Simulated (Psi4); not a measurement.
**TPSS/cc-pVTZ run of H2O3 (trioxidane)**

Aim: the vertical singlet–triplet gap of H2O3 (trioxidane) at TPSS/cc-pVTZ, from 2 runs. 

The results are computed with Psi4 1.11.

## (1) Starting point

The species is H2O3 (5 atoms), meant as a singlet with charge 0. SMILES: `OOO`. The coordinates come from a PBE0-D4/def2-TZVP relaxation. This is one conformer, not always the lowest.

Bond lengths: O1–O2 1.402 Å, O2–O3 1.402 Å, O1–H4 0.969 Å, O3–H5 0.969 Å. Angles: O1–O2–O3 107.8°, O2–O1–H4 102.4°, O2–O3–H5 102.4°.

## (2) Energy and forces at TPSS/cc-pVTZ

h2o3.py

```python
import psi4

psi4.set_memory(2200000000)
psi4.set_num_threads(1)
psi4.set_output_file('output.dat', False)

m = psi4.geometry("""
0 1
O
O 1 1.402313
O 2 1.402321 1 107.838
H 1 0.968624 2 102.41694 3 -81.61933
H 3 0.968633 2 102.41669 1 -81.61954
symmetry c1
""")

psi4.set_options({
    'reference': 'rks',
    'puream': True,
    'e_convergence': 1e-09,
    'd_convergence': 1e-08,
    'scf_type': 'pk',
    'dft_radial_points': 99,
    'dft_spherical_points': 590,
})

E, wfn = psi4.gradient("tpss/cc-pVTZ", return_wfn=True)
print('gradient / Eh bohr^-1')
print(E.np.round(6))
print(f'energy = {wfn.energy():.10f} Eh')
```

The run is started by

```console
$ python h2o3.py
```

output.dat:

```text
[...]
  Running in c1 symmetry.
[...]
  Nuclear repulsion =   80.017889178975153
[...]
  Multiplicity = 1
[...]
  Nalpha       = 13
  Nbeta        = 13
[...]
    Number of basis functions: 118
[...]
   @RKS iter   1:  -226.66059443141637   -2.92207e-01   5.86970e-03 DIIS/ADIIS
[...]
   @RKS iter  11:  -226.81416066889221   -7.41807e-12   3.12653e-09 DIIS
[...]
    Orbital Energies [Eh]
    ---------------------
    Doubly Occupied:
       1A    -19.000565     2A    -18.948686     3A    -18.948684
       4A     -1.123540     5A     -0.969433     6A     -0.779095
       7A     -0.544026     8A     -0.449554     9A     -0.440456
      10A     -0.398500    11A     -0.282545    12A     -0.271786
      13A     -0.244636
[...]
  @RKS Final Energy:  -226.81416066889221
   => Energetics <=
    Nuclear Repulsion Energy =             80.0178891789751532
    One-Electron Energy =                -470.7769104331433141
    Two-Electron Energy =                 190.3802365338873415
    DFT Exchange-Correlation Energy =     -26.4353759486113979
    Empirical Dispersion Energy =           0.0000000000000000
    VV10 Nonlocal Energy =                  0.0000000000000000
    Total Energy =                       -226.8141606688922138
[...]
 Multipole Moments:
 ------------------------------------------------------------------------------------
     Multipole            Electronic (a.u.)      Nuclear  (a.u.)        Total (a.u.)
 ------------------------------------------------------------------------------------
 L = 1.  Multiply by 2.5417464519 to convert [e a0] to [Debye]
 Dipole X            :          0.0000075           -0.0000091           -0.0000016
 Dipole Y            :          0.4292703           -0.7405007           -0.3112304
 Dipole Z            :          0.3128003           -0.5396046           -0.2268044
 Magnitude           :                                                    0.3851034
[...]
  -Total Gradient:
     Atom            X                  Y                   Z
    ------   -----------------  -----------------  -----------------
       1        0.007938507882    -0.003488784623     0.027301739709
       2       -0.000000108024    -0.024590615442    -0.017922315926
       3       -0.007930147529     0.024919739405    -0.011682785886
       4       -0.007991183939     0.001102889441     0.001804560303
       5        0.007982931807     0.002053595781     0.000496487611
[...]
```

On the terminal:

```text
gradient / Eh bohr^-1
[[ 0.007939 -0.003489  0.027302]
 [-0.       -0.024591 -0.017922]
 [-0.00793   0.02492  -0.011683]
 [-0.007991  0.001103  0.001805]
 [ 0.007983  0.002054  0.000496]]
energy = -226.8141606689 Eh
```

It took 35 s on 1 thread of AMD EPYC 9B45 (Zen 5), shared host; peak memory 0.71 GiB.

## (3) The triplet, same level

h2o3.xyz

```xyz
5
H2O3
O     -0.181130     1.089000    -0.266140
O      0.631550    -0.044720    -0.410060
O      0.061330    -1.080520     0.343910
H     -0.888310     0.920970    -0.906370
H      0.376540    -0.884730     1.238650
```

calc.py

```python
import psi4

psi4.set_memory(2200000000)
psi4.set_num_threads(1)
psi4.set_output_file('run.log', False)

with open('h2o3.xyz') as f:
    atoms = ''.join(f.readlines()[2:])
geom = psi4.geometry('0 3\n' + atoms + 'symmetry c1\nno_reorient\nno_com')

options = {'basis': 'cc-pVTZ', 'reference': 'uks', 'puream': True, 'e_convergence': 1e-09, 'd_convergence': 1e-08, 'scf_type': 'pk', 'dft_radial_points': 99, 'dft_spherical_points': 590, 'maxiter': 100}
psi4.set_options(options)

e_tot, wfn = psi4.gradient('tpss', return_wfn=True)
psi4.oeprop(wfn, 'DIPOLE', 'LOWDIN_CHARGES', 'MULLIKEN_CHARGES')
print('gradient / Eh bohr^-1')
print(e_tot.np.round(6))
print(f'energy = {wfn.energy():.10f} Eh')
```

The run is started by

```console
$ python calc.py
```

run.log:

```text
[...]
  Running in c1 symmetry.
[...]
  Nuclear repulsion =   80.017886790618761
[...]
  Multiplicity = 3
[...]
  Nalpha       = 14
  Nbeta        = 12
[...]
    Number of basis functions: 118
[...]
   @UKS iter   1:  -226.39137451722073   -2.29875e-02   7.16170e-03 ADIIS/DIIS
[...]
   @UKS iter  15:  -226.62064075739164   -1.02318e-12   3.48791e-09 DIIS
[...]
   @S^2 Observed:                2.004590209E+00
[...]
    Orbital Energies [Eh]
    ---------------------
    Alpha Occupied:
       1A    -19.038675     2A    -18.923050     3A    -18.923043
       4A     -1.146365     5A     -0.968281     6A     -0.806680
       7A     -0.561191     8A     -0.481105     9A     -0.475374
      10A     -0.405921    11A     -0.313422    12A     -0.288451
      13A     -0.264227    14A     -0.053412
    Alpha Virtual:
      15A     -0.006388    16A      0.015454    17A      0.055425
      18A      0.338824    19A      0.364894    20A      0.440150
      21A      0.448186    22A      0.466284    23A      0.517442
      24A      0.533590    25A      0.582627    26A      0.592509
[...]
  @UKS Final Energy:  -226.62064075739164
   => Energetics <=
    Nuclear Repulsion Energy =             80.0178867906187605
    One-Electron Energy =                -470.6148783861438005
    Two-Electron Energy =                 190.4486712440269116
    DFT Exchange-Correlation Energy =     -26.4723204058935124
    Empirical Dispersion Energy =           0.0000000000000000
    VV10 Nonlocal Energy =                  0.0000000000000000
    Total Energy =                       -226.6206407573916408
  UHF NO Occupations:
  HONO-2 :   12  A 1.9991701
  HONO-1 :   13  A 1.0000000
[...]
  -Total Gradient:
     Atom            X                  Y                   Z
    ------   -----------------  -----------------  -----------------
       1        0.064572828580    -0.172132100496     0.010523327393
       2       -0.119554724436     0.008451633826     0.077632066177
       3        0.033467766887     0.165201180460    -0.074196614556
       4        0.014058800916     0.000170948884    -0.001993208138
       5        0.007452619731    -0.001691470715    -0.011963812738
[...]
 Multipole Moments:
 ------------------------------------------------------------------------------------
     Multipole            Electronic (a.u.)      Nuclear  (a.u.)        Total (a.u.)
 ------------------------------------------------------------------------------------
 L = 1.  Multiply by 2.5417464519 to convert [e a0] to [Debye]
 Dipole X            :         -6.8881275            6.7694336           -0.1186939
 Dipole Y            :          0.4878306           -0.4793857            0.0084449
 Dipole Z            :          4.4726205           -4.3955786            0.0770419
 Magnitude           :                                                    0.1417569
[...]
  Mulliken Charges: (a.u.)
   Center  Symbol    Alpha    Beta     Spin     Total
       1     O     4.34984  3.93590  0.41393 -0.28574
       2     O     4.46755  3.39982  1.06772  0.13263
       3     O     4.34987  3.93588  0.41399 -0.28576
       4     H     0.41637  0.36420  0.05217  0.21943
       5     H     0.41637  0.36419  0.05218  0.21943
   Total alpha = 14.00000, Total beta = 12.00000, Total charge =  0.00000
  Lowdin Charges: (a.u.)
   Center  Symbol    Alpha    Beta     Spin     Total
       1     O     4.12303  3.72912  0.39391  0.14785
[...]
```

Standard output:

```text
gradient / Eh bohr^-1
[[ 6.45730e-02 -1.72132e-01  1.05230e-02]
 [-1.19555e-01  8.45200e-03  7.76320e-02]
 [ 3.34680e-02  1.65201e-01 -7.41970e-02]
 [ 1.40590e-02  1.71000e-04 -1.99300e-03]
 [ 7.45300e-03 -1.69100e-03 -1.19640e-02]]
energy = -226.6206407574 Eh
```

Wall time 69 s (1 thread of AMD EPYC 9B45 (Zen 5), shared host); peak memory 0.72 GiB.

## (4) Summary of results

At TPSS/cc-pVTZ:

| quantity | value |
| --- | --- |
| singlet: total energy | -226.81416 Eh |
| singlet: dipole moment | 0.98 D |
| singlet: HOMO energy | -6.66 eV |
| singlet: LUMO energy | -0.57 eV |
| singlet: HOMO–LUMO gap | 6.08 eV |
| singlet: largest force on an atom | 1.565 eV/Å |
| triplet: total energy | -226.62064 Eh |
| triplet: dipole moment | 0.36 D |
| triplet: HOMO energy (highest over α and β) | -1.45 eV |
| triplet: ⟨S²⟩ | 2.005 |
| triplet: largest force on an atom | 9.470 eV/Å |
| vertical energy of the triplet above the singlet | 5.266 eV |

At this shape the triplet lies 5.27 eV (508 kJ/mol) above the singlet. The largest force (singlet) is 1.56 eV/Å: the shape isn't a stationary point for this species at this level. Mulliken charges (triplet) run from -0.29 on O3 to +0.22 on H4.
